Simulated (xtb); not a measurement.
xtb input:

```bash
xtb mol.xyz --gfn 1 --sp --chrg 0 --uhf 2
```
mol.xyz:
```
2

O     -0.00000000    -0.00000000    -0.60212663
O      0.00000000     0.00000000     0.60212663
```

Problem. Predict the final energy.

Solution. -9.11770 Eh (GFN1-xTB).
